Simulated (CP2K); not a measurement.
**MNDOD run of C2H4F3N (SMILES NCC(F)(F)F)**

What is the energy change on altering one bond length of C2H4F3N at MNDOD? 

The results are computed with CP2K 2026.2.

4 further runs of the same task are left out: 4 set aside as unsound or not needed.

## 1. Starting point

The species is C2H4F3N (10 atoms), meant as a singlet with charge 0. As SMILES, `NCC(F)(F)F`. Geometry: relaxed at GFN2-xTB. This is one conformer, not always the lowest.

Bond lengths: N1–C2 1.446 Å, C2–C3 1.523 Å, C3–F4 1.343 Å, C3–F5 1.334 Å, C3–F6 1.342 Å, N1–H7 1.015 Å, N1–H8 1.012 Å, C2–H9 1.104 Å, C2–H10 1.093 Å. Some angles: N1–C2–C3 109.2°, C2–C3–F4 111.7°, C2–C3–F5 113.3°, C2–C3–F6 111.3°, F4–C3–F5 106.9°, F4–C3–F6 106.5°, F5–C3–F6 106.8°, N1–C2–H9 115.5°, N1–C2–H10 109.1°, C3–C2–H9 106.4°.

## 2. Energy and forces at MNDOD

molecule.pdb

```
HETATM    1 N    MOL A   1       0.428  -1.310  -0.245  1.00  0.00           N
HETATM    2 C    MOL A   1       0.312  -0.082   0.509  1.00  0.00           C
HETATM    3 C    MOL A   1      -0.372   0.971  -0.353  1.00  0.00           C
HETATM    4 F    MOL A   1      -1.606   0.588  -0.720  1.00  0.00           F
HETATM    5 F    MOL A   1       0.296   1.250  -1.474  1.00  0.00           F
HETATM    6 F    MOL A   1      -0.514   2.128   0.312  1.00  0.00           F
HETATM    7 H    MOL A   1      -0.485  -1.662  -0.514  1.00  0.00           H
HETATM    8 H    MOL A   1       0.903  -2.021   0.297  1.00  0.00           H
HETATM    9 H    MOL A   1      -0.275  -0.150   1.441  1.00  0.00           H
HETATM   10 H    MOL A   1       1.313   0.288   0.747  1.00  0.00           H
END
```

molecule.inp

```
&GLOBAL
 PROJECT_NAME molecule
 RUN_TYPE ENERGY_FORCE
 PRINT_LEVEL MEDIUM
&END GLOBAL

&FORCE_EVAL
 METHOD QUICKSTEP
 &DFT
  CHARGE 0
  MULTIPLICITY 1
  &QS
   METHOD MNDOD
   EPS_DEFAULT 1.0E-10
   &SE
    &COULOMB
     CUTOFF [angstrom] 50
     RC_RANGE [angstrom] 0
    &END COULOMB
    &EXCHANGE
     CUTOFF [angstrom] 50
     RC_RANGE [angstrom] 0
    &END EXCHANGE
   &END SE
  &END QS
  &POISSON
   PERIODIC NONE
   POISSON_SOLVER ANALYTIC
  &END POISSON
  &SCF
   SCF_GUESS ATOMIC
   EPS_SCF 1.0E-07
   MAX_SCF 80
   ADDED_MOS 2
   &DIAGONALIZATION
    ALGORITHM STANDARD
   &END DIAGONALIZATION
   &MIXING
    METHOD DIRECT_P_MIXING
    ALPHA 0.4
   &END MIXING
  &END SCF
  &PRINT
   &MOMENTS
    PERIODIC F
    REFERENCE COM
    MAX_MOMENT 1
   &END MOMENTS
   &MO ON
    ENERGIES T
    OCCUPATION_NUMBERS T
    NDIGITS 6
    &EACH
     QS_SCF 0
    &END EACH
    ADD_LAST NUMERIC
   &END MO
   &HIRSHFELD OFF
   &END HIRSHFELD
  &END PRINT
 &END DFT
 &SUBSYS
  &CELL
   ABC [angstrom] 14.9 16.1 14.9
   PERIODIC NONE
  &END CELL
  &TOPOLOGY
   COORD_FILE_NAME molecule.pdb
   COORD_FILE_FORMAT PDB
   CONN_FILE_FORMAT OFF
   &CENTER_COORDINATES
   &END CENTER_COORDINATES
  &END TOPOLOGY
 &END SUBSYS
 &PRINT
  &FORCES ON
  &END FORCES
 &END PRINT
&END FORCE_EVAL
```

On the command line:

```bash
$ OMP_NUM_THREADS=1 cp2k.psmp -i molecule.inp -o molecule.out
```

Output:

```text
CP2K| version string:                                       CP2K version 2026.2
[...]
 GLOBAL| Method name                                                        CP2K
[...]
 GLOBAL| Run type                                                   ENERGY_FORCE
[...]
                             - Atoms:                                         10
[...]
                             - Spherical basis functions:                     28
[...]
 Number of electrons:                                                         38
[...]
     1 P_Mix/Diag. 0.40E+00    0.0     0.82624868       -63.8792143283 -6.39E+01
[...]
    17 DIIS/Diag.  0.59E-07    0.0     0.00000006       -71.9930931616 -1.12E-12
  *** SCF run converged in    17 steps ***
  Core-core repulsion energy [eV]:                           3797.91066676355558
  Core Hamiltonian energy [eV]:                             -3269.23692188546102
  Two-electron integral energy [eV]:                        -4975.41087583795888
  Electronic energy [eV]:                                   -5756.94235980444046
  Total energy [eV]:                                        -1959.03169304088487
  Atomic reference energy [eV]:                              1952.45985487632447
  Heat of formation [kcal/mol]:                              -151.55020034463897
[...]
 SE_DIPOLE| Moment [Debye]         -0.50207238       2.26946146      -2.52379986
 SE_DIPOLE| Derivative [a.u.]       0.00000000       0.00000000       0.00000000
 ENERGY| Total FORCE_EVAL ( QS ) energy [hartree]            -71.993093161591474
 FORCES| Atomic forces [hartree/bohr]
 FORCES|   Atom     x               y               z               |f|
 FORCES|      1  2.35231272E-03 -1.76270037E-02 -6.39965280E-03   1.88997405E-02
 FORCES|      2  1.32762312E-02 -3.05303662E-02  2.08201936E-02   3.92662965E-02
 FORCES|      3 -1.24043698E-02  1.29622089E-02 -1.05503411E-02   2.08133838E-02
 FORCES|      4 -3.30521826E-02 -1.53080399E-03 -1.18023900E-02   3.51295680E-02
 FORCES|      5  1.60646006E-02  1.30467345E-02 -3.34283575E-02   3.93159479E-02
 FORCES|      6 -5.54954381E-03  3.16525229E-02  1.26907947E-02   3.45504836E-02
 FORCES|      7  7.62886771E-03 -5.48898725E-03  5.57150113E-03   1.09256683E-02
 FORCES|      8 -5.69608238E-03  2.76446855E-03 -2.33105746E-03   6.74696004E-03
 FORCES|      9 -2.53119924E-03 -7.01674622E-03  1.52642593E-02   1.69893882E-02
 FORCES|     10  1.99113656E-02  1.76797246E-03  1.01650500E-02   2.24257987E-02
 FORCES| Sum     1.91513472E-15  2.64892275E-15  5.27355937E-16
 FORCES| Total atomic force                                       3.31098731E-15
[...]
```

Run time: 1 s. Hardware: 1 thread of AMD EPYC 7R43 (Zen 3), shared host; peak memory 0.18 GiB.

## 3. The distorted shape, same level

molecule.pdb

```
HETATM    1 N    MOL A   1       0.456  -1.542  -0.378  1.00  0.00           N
HETATM    2 C    MOL A   1       0.341  -0.314   0.376  1.00  0.00           C
HETATM    3 C    MOL A   1      -0.343   0.739  -0.486  1.00  0.00           C
HETATM    4 F    MOL A   1      -1.577   0.357  -0.853  1.00  0.00           F
HETATM    5 F    MOL A   1       0.324   1.018  -1.607  1.00  0.00           F
HETATM    6 F    MOL A   1      -0.514   2.128   0.312  1.00  0.00           F
HETATM    7 H    MOL A   1      -0.456  -1.893  -0.647  1.00  0.00           H
HETATM    8 H    MOL A   1       0.932  -2.252   0.164  1.00  0.00           H
HETATM    9 H    MOL A   1      -0.247  -0.382   1.308  1.00  0.00           H
HETATM   10 H    MOL A   1       1.342   0.057   0.614  1.00  0.00           H
END
```

gas.inp

```
&GLOBAL
  PROJECT gas
  RUN_TYPE ENERGY_FORCE
  PRINT_LEVEL MEDIUM
&END GLOBAL
&FORCE_EVAL
  METHOD Quickstep
  &DFT
    &QS
      METHOD MNDOD
      EPS_DEFAULT 1.0E-10
      &SE
        &COULOMB
          CUTOFF [angstrom] 50
          RC_RANGE [angstrom] 0
        &END COULOMB
        &EXCHANGE
          CUTOFF [angstrom] 50
          RC_RANGE [angstrom] 0
        &END EXCHANGE
      &END SE
    &END QS
    ! no periodic images
    &POISSON
      PERIODIC NONE
      POISSON_SOLVER ANALYTIC
    &END POISSON
    ! SCF settings
    &SCF
      SCF_GUESS ATOMIC
      EPS_SCF 1.0E-07
      MAX_SCF 80
      ADDED_MOS 2
      &DIAGONALIZATION
        ALGORITHM STANDARD
      &END DIAGONALIZATION
      &MIXING
        METHOD DIRECT_P_MIXING
        ALPHA 0.4
      &END MIXING
    &END SCF
    ! extra output
    &PRINT
      &MOMENTS
        PERIODIC F
        REFERENCE COM
        MAX_MOMENT 1
      &END MOMENTS
      &MO ON
        ENERGIES T
        OCCUPATION_NUMBERS T
        NDIGITS 6
        &EACH
          QS_SCF 0
        &END EACH
        ADD_LAST NUMERIC
      &END MO
      &HIRSHFELD OFF
      &END HIRSHFELD
    &END PRINT
  &END DFT
  &SUBSYS
    &CELL
      ABC 14.9 16.4 14.9
      PERIODIC NONE
    &END CELL
    &TOPOLOGY
      COORD_FILE_NAME molecule.pdb
      COORD_FILE_FORMAT PDB
      CONN_FILE_FORMAT OFF
      &CENTER_COORDINATES
      &END CENTER_COORDINATES
    &END TOPOLOGY
  &END SUBSYS
  ! extra output
  &PRINT
    &FORCES ON
    &END FORCES
  &END PRINT
&END FORCE_EVAL
```

On the command line:

```bash
$ OMP_NUM_THREADS=1 cp2k.psmp gas.inp > gas.out
```

Output:

```text
CP2K| version string:                                       CP2K version 2026.2
[...]
 GLOBAL| Method name                                                        CP2K
[...]
 GLOBAL| Run type                                                   ENERGY_FORCE
[...]
                             - Atoms:                                         10
[...]
                             - Spherical basis functions:                     28
[...]
 Number of electrons:                                                         38
[...]
     1 P_Mix/Diag. 0.40E+00    0.0     0.82599123       -64.1071262326 -6.41E+01
[...]
    19 DIIS/Diag.  0.78E-07    0.0     0.00000007       -71.9494428018 -3.69E-13
  *** SCF run converged in    19 steps ***
  Core-core repulsion energy [eV]:                           3687.61415115358523
  Core Hamiltonian energy [eV]:                             -3264.26543510984357
  Two-electron integral energy [eV]:                        -4762.38524477678948
  Electronic energy [eV]:                                   -5645.45805749823830
  Total energy [eV]:                                        -1957.84390634465331
  Atomic reference energy [eV]:                              1952.45985487632447
  Heat of formation [kcal/mol]:                              -124.15918625191270
[...]
 SE_DIPOLE| Moment [Debye]         -0.59501612       3.08075090      -2.03834030
 SE_DIPOLE| Derivative [a.u.]       0.00000000       0.00000000       0.00000000
 ENERGY| Total FORCE_EVAL ( QS ) energy [hartree]            -71.949442801782936
 FORCES| Atomic forces [hartree/bohr]
 FORCES|   Atom     x               y               z               |f|
 FORCES|      1  1.73341966E-03 -1.58720930E-02 -8.08445603E-03   1.78965502E-02
 FORCES|      2  7.54158984E-03 -9.32186094E-03  2.53294525E-02   2.80241651E-02
 FORCES|      3 -3.00979517E-02  1.10348050E-01  3.07779249E-02   1.18447708E-01
 FORCES|      4 -9.50209869E-03  2.27614500E-02  4.39195229E-03   2.50531980E-02
 FORCES|      5 -4.17886624E-04  2.38245589E-02 -7.69023505E-04   2.38406298E-02
 FORCES|      6  1.28498817E-02 -1.24738372E-01 -7.87873381E-02   1.48095326E-01
 FORCES|      7  6.74480433E-03 -6.19274727E-03  5.33890109E-03   1.05993570E-02
 FORCES|      8 -5.42423422E-03  2.78618021E-03 -2.21362049E-03   6.48731321E-03
 FORCES|      9 -2.34080230E-03 -5.91145094E-03  1.41950687E-02   1.55539250E-02
 FORCES|     10  1.89132780E-02  2.31628489E-03  9.82113875E-03   2.14366981E-02
 FORCES| Sum     1.30451205E-15 -3.79210552E-15 -1.38777878E-15
 FORCES| Total atomic force                                       4.24355345E-15
[...]
```

It took 1 s on 1 thread of AMD EPYC 7R43 (Zen 3), shared host; peak memory 0.18 GiB.

## 4. What came out

Level: MNDOD.

| quantity | value |
| --- | --- |
| first shape: total energy | -71.99309 Eh |
| first shape: dipole moment | 3.43 D |
| first shape: HOMO energy | -11.32 eV |
| first shape: LUMO energy | 1.96 eV |
| first shape: HOMO–LUMO gap | 13.28 eV |
| first shape: heat of formation at this unrelaxed shape | -151.6 kcal/mol |
| first shape: largest force on an atom | 2.022 eV/Å |
| distorted shape: total energy | -71.94944 Eh |
| distorted shape: dipole moment | 3.74 D |
| distorted shape: HOMO energy | -11.49 eV |
| distorted shape: LUMO energy | 0.72 eV |
| distorted shape: HOMO–LUMO gap | 12.21 eV |
| distorted shape: heat of formation at this unrelaxed shape | -124.2 kcal/mol |
| distorted shape: largest force on an atom | 7.615 eV/Å |
| energy change with the C3–F6 bond stretched from 1.342 to 1.611 Å | 1.188 eV |

**Reading.** With the C3–F6 bond stretched from 1.342 to 1.611 Å the energy rises by 1.19 eV (27 kcal/mol). The first shape isn't relaxed at this level, so the change isn't measured from a minimum. The largest force (first shape) is 2.02 eV/Å: the shape isn't a stationary point for this species at this level.
